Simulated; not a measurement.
Input file:

```yaml
crystal:
  periodic: [false, false, false]
  atoms:
    - {symbol: Zr, position_ang: [0.000000, 0.000000, 0.000000]}
    - {symbol: N, position_ang: [0.000000, 0.000000, 1.683832]}
basis:
  gaussian: {orbitals: def2-SVP}
magnetization: {spin_polarized: false, initial_magnetization: 3}
correlation: {method: ccsdtq, electrons: outside_noble_gas}
```

```sh
$ dft run in.yaml --threads 2 --pin off --events-out ev --progress --plain --max-ram 16896MiB --backend cuda --devices 0, --max-vram 18GiB
```

The program prints:

```
807 factors; integrals over basis functions are off by at most 1.9e-7 eV
mean field evaluation 1: about -2738.4701 eV, gradient 3.6e1 eV
mean field evaluation 2: about -2738.4766 eV, gradient 3.6e1 eV
mean field evaluation 4: about -2742.3690 eV, gradient 2.7e0 eV
mean field evaluation 8: about -2742.4806 eV, gradient 3.7e-1 eV
mean field evaluation 16: about -2738.3141 eV, gradient 5.7e0 eV
mean field evaluation 32: about -2742.4811 eV, gradient 1.0e0 eV
mean field evaluation 64: about -2742.0472 eV, gradient 6.3e-1 eV
mean field evaluation 96: about -2742.0058 eV, gradient 3.5e-1 eV
mean field evaluation 128: about -2739.9711 eV, gradient 4.2e0 eV
mean field evaluation 160: about -2742.0086 eV, gradient 8.1e-6 eV
...
cycle  22  -6.19903191 eV  change    8.6e-6 eV  update   1.8e-5
cycle  23  -6.19903666 eV  change   -4.7e-6 eV  update   1.1e-5
cycle  24  -6.19903368 eV  change    3.0e-6 eV  update   8.3e-6
cycle  25  -6.19902729 eV  change    6.4e-6 eV  update   6.3e-6
cycle  26  -6.19902357 eV  change    3.7e-6 eV  update   3.8e-6
cycle  27  -6.19902313 eV  change    4.5e-7 eV  update   3.1e-6
cycle  28  -6.19902163 eV  change    1.5e-6 eV  update   2.4e-6
cycle  29  -6.19902012 eV  change    1.5e-6 eV  update   1.9e-6
cycle  30  -6.19902122 eV  change   -1.1e-6 eV  update   1.5e-6
cycle  31  -6.19902182 eV  change   -6.0e-7 eV  update   9.5e-7
Total energy: -2748.68168677 eV, -101.0121888656 hartree
```

Ran on 2 threads of AMD EPYC 7R13 with a shared H100 80 GB, shared host: 84 s wall, 0.88 GiB peak host memory.
